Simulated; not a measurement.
# Loss of NH3: C3H6N → C3H3 + NH3

Species: C3H6N `C=CC[NH]`, doublet; C3H3 (propargyl radical) `[CH]=C=C`, doublet; NH3 `N`, singlet. 

Shapes, held fixed at every level: PBE0-D4/def2-TZVP. Flexible molecules stand in one conformer, not always the lowest. Programs: an electronic-structure code. The zero-point and thermal change to 298 K, harmonic and unscaled (PBE0-D4/def2-TZVP), is -11.3 kJ/mol.

```json
{"level": "HF/def2-SVP", "kind": "Hartree–Fock", "ΔH(298 K) (kJ/mol)": "+68.2", "core time (sum over the molecules)": "–"}
{"level": "HF/def2-TZVPP", "kind": "Hartree–Fock", "ΔH(298 K) (kJ/mol)": "+52.1", "core time (sum over the molecules)": "–"}
{"level": "PBE-D4/def2-TZVPP", "kind": "GGA", "ΔH(298 K) (kJ/mol)": "+51.8", "core time (sum over the molecules)": "10 s"}
{"level": "r2SCAN-D4/def2-TZVPP", "kind": "meta-GGA", "ΔH(298 K) (kJ/mol)": "+50.5", "core time (sum over the molecules)": "21 s"}
{"level": "PBE0-D4/def2-TZVPP", "kind": "global hybrid", "ΔH(298 K) (kJ/mol)": "+65.3", "core time (sum over the molecules)": "16 s"}
{"level": "r2SCAN0-D4/def2-TZVPP", "kind": "global hybrid", "ΔH(298 K) (kJ/mol)": "+61.6", "core time (sum over the molecules)": "21 s"}
{"level": "wB97X-V/def2-TZVPP", "kind": "range-separated hybrid", "ΔH(298 K) (kJ/mol)": "+67.9", "core time (sum over the molecules)": "32 s"}
{"level": "B2PLYP/def2-TZVPP", "kind": "double hybrid", "ΔH(298 K) (kJ/mol)": "+40.6", "core time (sum over the molecules)": "20 s"}
```

B2PLYP/def2-TZVPP gives ΔH(298 K) = +40.6 kJ/mol; the levels span +40.6 to +68.2. The median of the levels is +56.8. No measured value is set beside it here. Spin contamination: C3H3 (⟨S²⟩ up to 0.96). Open shells run unrestricted unless RO is named. Core time is wall time times threads, on shared x86 and Arm servers, and rough.

Run times: 27 timed runs behind this (inputs of 4 to 10 atoms) took 0.46 to 97 s of wall time each (median 1.7 s), on 2 to 4 threads of various AMD EPYC, Arm Neoverse and Intel Xeon processors. Of these: PBE0-D4/def2-TZVPP single point (3 runs), 0.46 to 3.1 s each; PBE0-D4/def2-TZVP vibrational analysis (3 runs), 7.5 to 65 s each. The times give a sense of scale, and aren't a controlled comparison. The hosts were shared with other jobs. The program was a development build.
